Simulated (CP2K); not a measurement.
# CH6BS− (SMILES [BH3-]SC): GFN1-xTB

Aim: the energy difference between two shapes of CH6BS− at GFN1-xTB, from 2 runs. 

The calculation is run with CP2K 2026.2.

1 further run of the same task is left out (set aside as unsound or not needed).

### Step 1. The system as given

CH6BS−: 9 atoms, total charge -1, spin state singlet. SMILES: `[BH3-]SC`. Geometry: relaxed at GFN2-xTB.

Bond lengths: B1–S2 1.952 Å, S2–C3 1.818 Å, B1–H4 1.211 Å, B1–H5 1.203 Å, B1–H6 1.212 Å, C3–H7 1.089 Å, C3–H8 1.090 Å, C3–H9 1.088 Å. Some angles: B1–S2–C3 97.7°, S2–B1–H4 106.9°, S2–B1–H5 106.8°, S2–B1–H6 107.0°, S2–C3–H7 109.2°, S2–C3–H8 109.3°, S2–C3–H9 109.0°, H4–B1–H5 112.0°, H4–B1–H6 111.7°, H5–B1–H6 112.0°.

### Step 2. A single-point energy at GFN1-xTB

Contents of gas.inp:

```
&GLOBAL
    PROJECT_NAME gas
    RUN_TYPE ENERGY
    PRINT_LEVEL MEDIUM
&END GLOBAL

&FORCE_EVAL
    METHOD QS
    &DFT
        CHARGE -1
        &QS
            METHOD XTB
            EPS_DEFAULT 1.0E-10
            &XTB
                GFN_TYPE 1
                CHECK_ATOMIC_CHARGES F
            &END XTB
        &END QS
        &POISSON
            PERIODIC NONE
            POISSON_SOLVER ANALYTIC
        &END POISSON
        &SCF
            SCF_GUESS ATOMIC
            EPS_SCF 1.0E-06
            MAX_SCF 150
            ADDED_MOS 2
            &DIAGONALIZATION
                ALGORITHM STANDARD
            &END DIAGONALIZATION
            &MIXING
                METHOD BROYDEN_MIXING
                ALPHA 0.2
                NBUFFER 8
            &END MIXING
        &END SCF
        &PRINT
            &MOMENTS
                PERIODIC F
                REFERENCE COM
                MAX_MOMENT 1
            &END MOMENTS
            &MO ON
                ENERGIES T
                OCCUPATION_NUMBERS T
                NDIGITS 6
                &EACH
                    QS_SCF 0
                &END EACH
                ADD_LAST NUMERIC
            &END MO
            &HIRSHFELD OFF
            &END HIRSHFELD
        &END PRINT
    &END DFT
    &SUBSYS
        &CELL
            ABC 18.9 19 19.8
            PERIODIC NONE
        &END CELL
        &COORD
            UNIT bohr
            B     -1.1690791     1.2362777    -2.0908875
            S      2.0961976     1.0640292    -0.3854285
            C      1.2207064    -1.1896960     2.0557008
            H     -1.6605401    -0.8819730    -2.8063000
            H     -0.9283847     2.6877764    -3.8244844
            H     -2.6900062     1.9825684    -0.5500615
            H     -0.3355587    -0.4201239     3.1620787
            H      0.6189231    -2.9495790     1.1721782
            H      2.8477228    -1.5292609     3.2672042
        &END COORD
        &TOPOLOGY
            &CENTER_COORDINATES
            &END CENTER_COORDINATES
        &END TOPOLOGY
    &END SUBSYS
&END FORCE_EVAL
```

On the command line:

```console
$ OMP_NUM_THREADS=1 cp2k.psmp gas.inp > gas.out
```

The log of the run, cut to the lines that bear on the results:

```text
CP2K| version string:                                       CP2K version 2026.2
[...]
 GLOBAL| Method name                                                        CP2K
[...]
 GLOBAL| Run type                                                         ENERGY
[...]
                             - Atoms:                                          9
[...]
                             - Spherical basis functions:                     29
[...]
 Number of electrons:                                                         20
[...]
     1 NoMix/Diag. 0.20E+00    0.0     0.27211983       -10.6042388619 -1.06E+01
[...]
    29 Broy./Diag. 0.20E+00    0.0     0.00000041       -10.6347415765  1.09E-06
  *** SCF run converged in    29 steps ***
[...]
 TB_DIPOLE| Moment [Debye]          3.29679812      -1.02028494       2.78970772
 TB_DIPOLE| Derivative [a.u.]       0.00000000       0.00000000       0.00000000
[...]
 ENERGY| Total FORCE_EVAL ( QS ) energy [hartree]            -10.634741576515671
[...]
```

It took 0.92 s on 1 thread of AMD EPYC 9R45 (Zen 5), shared host; peak memory 0.19 GiB.

### Step 3. The distorted shape

Contents of run.inp:

```
&FORCE_EVAL
 METHOD QS
 &DFT
  CHARGE -1
  MULTIPLICITY 1
  &QS
   METHOD XTB
   EPS_DEFAULT 1.0E-10
   &XTB
    GFN_TYPE 1
    CHECK_ATOMIC_CHARGES F
   &END XTB
  &END QS
  &POISSON
   PERIODIC NONE
   POISSON_SOLVER ANALYTIC
  &END POISSON
  &SCF
   SCF_GUESS ATOMIC
   EPS_SCF 1.0E-06
   MAX_SCF 150
   ADDED_MOS 2
   &DIAGONALIZATION
    ALGORITHM STANDARD
   &END DIAGONALIZATION
   &MIXING
    METHOD BROYDEN_MIXING
    ALPHA 0.2
    NBUFFER 8
   &END MIXING
  &END SCF
  &PRINT
   &MOMENTS
    PERIODIC F
    REFERENCE COM
    MAX_MOMENT 1
   &END MOMENTS
   &MO ON
    ENERGIES T
    OCCUPATION_NUMBERS T
    NDIGITS 6
    &EACH
     QS_SCF 0
    &END EACH
    ADD_LAST NUMERIC
   &END MO
   &HIRSHFELD OFF
   &END HIRSHFELD
  &END PRINT
 &END DFT
 &SUBSYS
  &CELL
   ABC [angstrom] 18.9 19 19.8
   PERIODIC NONE
  &END CELL
  &COORD
   UNIT bohr
   B     -1.1786543     1.2161918    -2.0497444
   S      2.0921536     1.0396290    -0.3599267
   C      1.2505093    -1.1532753     2.1205259
   H     -1.7067836    -0.9402843    -2.8382042
   H     -0.9588149     2.6866236    -3.8761306
   H     -2.6921322     1.9418089    -0.5481907
   H     -0.3765638    -0.4039592     3.1889676
   H      0.6213627    -2.9789832     1.2282388
   H      2.7886575    -1.5310145     3.3638958
  &END COORD
  &TOPOLOGY
   &CENTER_COORDINATES
   &END CENTER_COORDINATES
  &END TOPOLOGY
 &END SUBSYS
&END FORCE_EVAL

&GLOBAL
 PROJECT_NAME run
 RUN_TYPE ENERGY
 PRINT_LEVEL MEDIUM
&END GLOBAL
```

On the command line:

```console
$ OMP_NUM_THREADS=1 cp2k.psmp run.inp > run.out
```

The log of the run, cut to the lines that bear on the results:

```text
CP2K| version string:                                       CP2K version 2026.2
[...]
 GLOBAL| Method name                                                        CP2K
[...]
 GLOBAL| Run type                                                         ENERGY
[...]
                             - Atoms:                                          9
[...]
                             - Spherical basis functions:                     29
[...]
 Number of electrons:                                                         20
[...]
     1 NoMix/Diag. 0.20E+00    0.0     0.27411778       -10.6034043357 -1.06E+01
[...]
    28 Broy./Diag. 0.20E+00    0.0     0.00000049       -10.6331594396  2.38E-07
  *** SCF run converged in    28 steps ***
[...]
 TB_DIPOLE| Moment [Debye]          3.37516317      -0.94246379       3.00506300
 TB_DIPOLE| Derivative [a.u.]       0.00000000       0.00000000       0.00000000
[...]
 ENERGY| Total FORCE_EVAL ( QS ) energy [hartree]            -10.633159439646473
[...]
```

It took 0.92 s on 1 thread of AMD EPYC 9R45 (Zen 5), shared host; peak memory 0.2 GiB.

### Step 4. Results

At GFN1-xTB:

| quantity | value |
| --- | --- |
| first shape: total energy | -10.63474 Eh |
| first shape: HOMO energy | -3.76 eV |
| first shape: LUMO energy | 1.04 eV |
| first shape: HOMO–LUMO gap | 4.80 eV |
| first shape: dispersion energy | -6.29 kJ/mol |
| distorted shape: total energy | -10.63316 Eh |
| distorted shape: HOMO energy | -3.82 eV |
| distorted shape: LUMO energy | 1.01 eV |
| distorted shape: HOMO–LUMO gap | 4.83 eV |
| distorted shape: dispersion energy | -6.29 kJ/mol |
| energy change with the atoms displaced | 0.043 eV |

In words: With the atoms displaced the energy rises by 0.04 eV (4.2 kJ/mol). The first shape isn't relaxed at this level, so the change isn't measured from a minimum.
